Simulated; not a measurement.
## Volume per atom (Å³) in related cells

A. ZnCu (CsCl type, Pm-3m)
B. CuAu (P4/mmm)

Plane-wave PAW calculations with the program, its PAW set soft_1. Each column's cells are at rest at that level; cells on a host keep its relaxed lattice. Cells are local rest points, mostly with their start's symmetry.

| cell | PBE |
|---|---|
| A | 13.02 |
| B | 15.00 |

With PBE the value of B exceeds that of A by 1.98 Å³.
